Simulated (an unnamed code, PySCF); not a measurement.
Complex: CH4 (SMILES C) (first 5 atoms) with C2H6 (SMILES CC); geometry from B3LYP-D3(BJ)/def2-TZVP.
(charge 0, multiplicity 1):
```xyz
13

C     -0.028     0.023     0.129
H     -0.985    -0.496     0.093
H      0.267     0.311    -0.879
H     -0.119     0.912     0.751
H      0.727    -0.638     0.554
C     -0.396    -0.656     3.932
C      0.431     0.627     3.906
H      0.201    -1.505     4.270
H     -0.783    -0.897     2.941
H     -1.250    -0.564     4.607
H      0.816     0.871     4.898
H     -0.166     1.476     3.566
H      1.285     0.535     3.233
```

Basis-set superposition error: the interaction energy with monomers in their own basis, and in the dimer's basis (counterpoise).

The values were computed with the unnamed code (Gaussian basis) for Hartree–Fock, density functionals and correlated methods; PySCF for 6-31G* rows. Values without a source in brackets are computed.

```csv
level,uncorrected (kcal/mol),counterpoise (kcal/mol),difference
HF/6-31G*,0.47,0.60,0.12
HF/aug-cc-pVDZ,0.37,0.61,0.24
SVWN5/def2-TZVPPD,-1.39,-1.34,0.05
PBE/def2-TZVPPD,-0.16,-0.13,0.03
revPBE/def2-TZVPPD,0.71,0.74,0.03
B3LYP/6-31G*,0.22,0.53,0.31
BHLYP/def2-TZVPPD,0.14,0.16,0.02
wB97M-V/def2-TZVPPD,-0.74,-0.70,0.04
B2PLYP/def2-TZVPPD,-0.09,0.00,0.09
MP2/aug-cc-pVDZ,-1.38,-0.62,0.76
```

The error is largest for MP2/aug-cc-pVDZ (0.76 kcal/mol) and smallest for BHLYP/def2-TZVPPD (0.02 kcal/mol).

The unnamed code is a quantum-chemistry and plane-wave program.
